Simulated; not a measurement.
Breaking the P1–H2 bond in PH3 (SMILES P) (multiplicity 1 held, fragments rigid). Energies count from the point at 1.419 Å.
Geometry at that point (charge 0, multiplicity 1):
```xyz
4

P     -0.00103     0.00010     0.12823
H     -0.48091     1.08788    -0.64594
H      1.19075    -0.12374    -0.63151
H     -0.69435    -0.96568    -0.64601
```

Signs of static correlation in 6-31G, with CASSCF(2,2), from runs.

```
R (Å)  T1 of restricted CCSD  ⟨S²⟩ of UHF  largest double amplitude of restricted CCSD  weight of the CASSCF reference in MRCISD  CASSCF natural occupations
-----  ---------------------  -----------  -------------------------------------------  ----------------------------------------  --------------------------
1.135                  0.006        0.000                                        0.059                                     0.956                   1.99 0.01
1.277                  0.006        0.000                                        0.059                                     0.956                   1.98 0.02
1.419                  0.006        0.000                                        0.059                                     0.956                   1.97 0.03
1.561                  0.007        0.000                                        0.079                                     0.955                   1.96 0.04
1.703                  0.009        0.000                                        0.096                                     0.955                   1.94 0.06
1.915                  0.012        0.038                                        0.117                                     0.955                   1.90 0.10
2.128                  0.017            ?                                        0.210                                     0.954                   1.84 0.16
2.483                  0.026            ?                                        0.381                                     0.954                   1.69 0.31
2.838                  0.038        0.935                                        0.537                                     0.954                   1.50 0.50
3.263                  0.049        0.985                                        0.701                                     0.954                   1.30 0.70
3.831                  0.054        1.003                                        0.851                                     0.954                   1.14 0.86
4.540                  0.053        1.007                                        0.944                                     0.954                   1.05 0.95
```

Problem. Fill in the missing entries.

Solution. 
- 2.128, ⟨S²⟩ of UHF: 0.484
- 2.483, ⟨S²⟩ of UHF: 0.815

Doubts at one or more of the structures used: a restricted determinant that unrestricted orbitals would lower (R-CCSD(T)/6-31G); other coupled-cluster roots lie near (R-CCSD(T)/6-31G); T1 above 0.05 (R-CCSD(T)/6-31G, U-CCSD(T)/6-31G); a spin-contaminated determinant (U-CCSD(T)/6-31G).
